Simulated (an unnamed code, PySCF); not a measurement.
# Rock-salt MgSe: bulk modulus B0 by level of theory

No measured value is used here.

```json
[
 {"level (code)": "LDA (unnamed code)", "value (GPa)": "69.1", "cell (Å³/atom)": "19.59"},
 {"level (code)": "PBE (unnamed code)", "value (GPa)": "60.6", "cell (Å³/atom)": "20.89"},
 {"level (code)": "PBEsol-D3(BJ) (unnamed code)", "value (GPa)": "70.4", "cell (Å³/atom)": "19.42"},
 {"level (code)": "MP2 (PySCF)", "value (GPa)": "73.3 ± 2", "cell (Å³/atom)": "19.97"}
]
```

A ± on a computed value is a rough bar: the spread of its extrapolation, a floor set from checks against published values, or a statistical error. Each level is taken at its own relaxed cell. The unnamed code's density-functional and Hartree–Fock values are scalar-relativistic unless marked +SOC, with PAW data made under PBE.

The unnamed code is an electronic-structure program.
